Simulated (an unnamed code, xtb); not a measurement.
## C4H5FN+: which of two structures lies lower

Structure a: `C[c+]1nc1CF`, a singlet. Structure b: a singlet given by its coordinates. Both are isolated ions in the gas phase, relaxed with PBE-D3(BJ)/def2-SVP; the shapes shown needn't be the lowest conformers.

a (Å):

```tsv
atom	x (Å)	y (Å)	z (Å)
C	-0.8264	2.2189	-1.7126
C	-0.8380	1.4665	-0.4761
C	-0.3273	0.7548	0.5854
C	0.6596	0.0968	1.4491
F	1.9187	0.2147	0.9711
N	-1.6526	0.9927	0.4888
H	-1.8467	2.4874	-2.0427
H	-0.2843	1.6339	-2.4889
H	-0.2077	3.1332	-1.5578
H	0.5527	0.5446	2.4712
H	0.3454	-0.9746	1.5503
```

b (Å):

```xyz
11

C    -1.0658    1.2739   -0.8545
C    -0.7239    0.0218   -0.1868
C    -0.0175   -0.0912    1.0234
C     1.4207   -0.1659    1.5940
F    -0.9930   -1.0911   -0.7981
N     0.1247   -0.1697    2.2804
H    -0.6538    1.2795   -1.8905
H    -2.1767    1.2912   -0.9829
H    -0.7427    2.1661   -0.2892
H     2.0071    0.7714    1.5983
H     1.9506   -1.1294    1.4796
```

Close contacts (Å): C1–C2 1.46, C2–C3 1.41, C2–F5 1.30, C3–C4 1.55, C3–N6 1.27, C4–N6 1.47, C1–H7 1.11, C1–H8 1.12, C1–H9 1.10, C4–H10 1.11, C4–H11 1.11.

Estimate which is lower in electronic energy at CCSD(T)/def2-SVP + ΔMP2/def2-TZVPP, and by roughly how much.

The CCSD(T)/def2-SVP + ΔMP2/def2-TZVPP calculation puts structure a lower, by 105.6 kJ/mol.

How the difference moves with the method:

| level | geometry | E(b) − E(a) (kJ/mol) | departure from the last row (kJ/mol) | job, with rough time for the two |
| --- | --- | --- | --- | --- |
| GFN2-xTB | GFN2-xTB | +49.5 | −56.1 | optimisation |
| HF/STO-3G | GFN2-xTB | +148.5 | +42.9 | single point, 0.34 s |
| r2SCAN-D4/def2-SVP | GFN2-xTB | +82.0 | −23.6 | single point, 4.1 s |
| PBE-D3(BJ)/def2-SVP | PBE-D3(BJ)/def2-SVP | +70.2 | −35.4 | optimisation, 35 s |
| HF/def2-SVP | PBE-D3(BJ)/def2-SVP | +186.3 | +80.7 | part of the CCSD(T) run |
| MP2/def2-SVP | PBE-D3(BJ)/def2-SVP | +108.5 | +2.9 | part of the CCSD(T) run |
| CCSD(T)/def2-SVP | PBE-D3(BJ)/def2-SVP | +105.5 | −0.2 | single point |
| CCSD(T)/def2-SVP + ΔMP2/def2-TZVPP | PBE-D3(BJ)/def2-SVP | +105.6 |  | single point, 48 s |

The levels shown agree on the order. The largest departure from CCSD(T)/def2-SVP + ΔMP2/def2-TZVPP is that of HF/def2-SVP, 80.7 kJ/mol. The last row adds to CCSD(T) the change of the MP2 difference between the two basis sets, here +0.2 kJ/mol.

With harmonic frequencies from PBE-D3(BJ)/def2-SVP (ideal gas, rigid rotor, one conformer each, 298.15 K, 1 atm): on the last row, ΔE + ΔZPE = +104.8 kJ/mol. A mode under 50 cm⁻¹ makes harmonic enthalpies and free energies unreliable, so none is given.

The T1 diagnostic of structure b is large, so the coupled-cluster value is less sure. The correlated steps freeze 6 core orbitals. Run with the unnamed code, xtb 6.7.1; the last row on 2 threads of Arm Neoverse V1 on a shared host.
